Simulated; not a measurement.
Rock-salt RbI was calculated with PBE0-D3(BJ) (PAW).

Numerical settings: plane-wave cutoff 460 eV, 6×6×6 k mesh, Fermi–Dirac smearing 0.01 eV, scalar-relativistic PAW data made under PBE.

On both sides of the equilibrium volume: at 46.411 Å³/atom the pressure is 0.37 GPa and the direct gap at Γ 5.735 eV; at 48.748 Å³/atom they are -0.25 GPa and 5.616 eV. The fitted bulk modulus is 12.4 GPa.

Q: Work out the volume deformation potential of this gap and its pressure coefficient, in two ways.

A: a_V = dE_g/d ln V = (5.616 − 5.735)/ln(48.748/46.411) = -2.42 eV. Since dP = −B d ln V, dE_g/dP = −a_V/B = 195 meV/GPa. Straight from the pressures: (5.735 − 5.616)/(0.37 − (-0.25)) = 192 meV/GPa. At this level and over this range the gap at Γ widens under pressure.

Spin–orbit coupling is not included; with these elements it can move the gap by several tenths of an eV or more.

The program is a code for electronic structure.
